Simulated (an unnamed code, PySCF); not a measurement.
Pulling on the Al1–H2 bond in AlH3 (SMILES [AlH3]) (multiplicity 1 held, fragments rigid). Energies count from the point at 1.580 Å.
Geometry at that point (charge 0, multiplicity 1):
```xyz
4

Al     0.00000     0.00000     0.00000
H      1.57335    -0.14615    -0.00158
H     -0.91324    -1.28949     0.00099
H     -0.66010     1.43564     0.00058
```

R- and RO- levels are restricted; in cc, def2 and unpolarised 6-31G sets they are followed outwards from rest. Active spaces are followed from a long bond inwards. Curves can end on different states.

Frozen-core correlation. Rows in 6-31G* carry no dispersion term and start afresh at each structure (6-31G* with six Cartesian d functions).

Programs: unnamed code (Gaussian basis) for Hartree–Fock, density functionals and correlated methods; PySCF for 6-31G* rows.

Problem. Give the energy at R = 5.056 Å at the level FIC-MRCISD+Q on CASSCF(2,2)/cc-pV(T+d)Z.

Solution. 87.4 kcal/mol

Problem. Estimate the energy at R = 5.056 Å that R-HF/6-31G* returns for this input.

Solution. 161.6 kcal/mol

Problem. What energy at R = 5.056 Å does R-wB97X-V/cc-pV(T+d)Z give?

Solution. 144.3 kcal/mol

Doubts at one or more of the structures used: a restricted determinant that unrestricted orbitals would lower (R-HF/6-31G*, R-wB97X-V/cc-pV(T+d)Z).

The unnamed code is a first-principles code.
